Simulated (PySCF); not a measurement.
C5H9N.
Geometry (GFN2-xTB, Å), atoms numbered from 1 in this order:
```
atom  x, y, z in Å
C1     3.0279   -0.0055    0.1906
C2     1.6727    0.0626   -0.4187
C3     0.5326   -0.0290    0.2621
N4    -0.6796    0.0457   -0.3874
C5    -1.7594   -0.0427    0.2622
C6    -3.0769    0.0344   -0.4177
H7     3.5823    0.9087   -0.0214
H8     2.9666   -0.1388    1.2681
H9     3.5919   -0.8350   -0.2363
H10    1.6232    0.1960   -1.4899
H11    0.5327   -0.1653    1.3481
H12   -1.7839   -0.1811    1.3559
H13   -2.9367    0.1697   -1.4860
H14   -3.6433   -0.8786   -0.2353
H15   -3.6545    0.8666   -0.0161
```

Vertical excitations from PySCF (density fitting, frozen core in the response, grid level 2 and gas phase unless stated; continuum runs use non-equilibrium linear response for the excitations) on a GFN2-xTB geometry. Reference run:

| settings | S1, eV (f) | S2, eV (f) | S3, eV (f) | S4, eV (f) | S5, eV (f) | S6, eV (f) | T1, eV (Tamm–Dancoff) | mean α (au) |
| --- | --- | --- | --- | --- | --- | --- | --- | --- |
| wB97X-D/def2-SVPD, full TDDFT, 8 singlets | 4.78 (0.000) | 5.85 (0.789) | 7.01 (0.005) | 7.36 (0.000) | 7.37 (0.094) | 7.38 (0.001) | 3.44 | 78.4 |

Problem. What do these settings give: (1) HCTH407/def2-SVPD, TDA, 3 singlets; (2) BP86/def2-SVPD, grid level 3, energy threshold 1e-08 Eh, full TDDFT, 12 singlets?

Solution. 
| settings | S1, eV (f) | S2, eV (f) | S3, eV (f) | S4, eV (f) | S5, eV (f) | S6, eV (f) | T1, eV (Tamm–Dancoff) | mean α (au) |
| --- | --- | --- | --- | --- | --- | --- | --- | --- |
| HCTH407/def2-SVPD, TDA, 3 singlets | 4.32 (0.001) | 5.63 (0.661) | 5.91 (0.001) | – | – | – | 3.25 | 82.5 |
| BP86/def2-SVPD, grid level 3, energy threshold 1e-08 Eh, full TDDFT, 12 singlets | 4.24 (0.000) | 5.30 (0.601) | 6.32 (0.001) | 6.43 (0.001) | 6.44 (0.000) | 6.50 (0.015) | – | 83.4 |

(1) S1 moves by -0.46 eV; functional and response scheme change together, so the shift can't be laid on one. (2) S1 moves by -0.54 eV (BP86 has no exact exchange, wB97X-D range-separated exact exchange). States are counted by energy in each run and needn't keep their character from row to row.

Problem. Give the leading configurations of S1 (H = HOMO, L = LUMO) and the HOMO–LUMO gap of each run.

Solution. 
```
                                                                        settings  S1 configurations (weight)  S1 (eV)  orbital gap (eV)  S1 − gap (eV)
                                       wB97X-D/def2-SVPD, full TDDFT, 8 singlets                  H−1→L 0.97     4.78              9.46          -4.68
                                              HCTH407/def2-SVPD, TDA, 3 singlets                  H−1→L 0.99     4.32              4.01          +0.31
BP86/def2-SVPD, grid level 3, energy threshold 1e-08 Eh, full TDDFT, 12 singlets                  H−1→L 0.99     4.24              3.99          +0.25
```

One conformer stands for the species.

wB97X-D is run here without its empirical dispersion term; that term would change no orbital, density or response property at a fixed geometry.

Cost: 3 timed runs behind this (inputs of 15 atoms) needed 32 to 90 s of wall time each, on one thread (processor not recorded). Of these: TDDFT wB97X-D/def2-SVPD, 32 s; TDDFT BP86/def2-SVPD, 90 s. Each time covers all that its run computed.
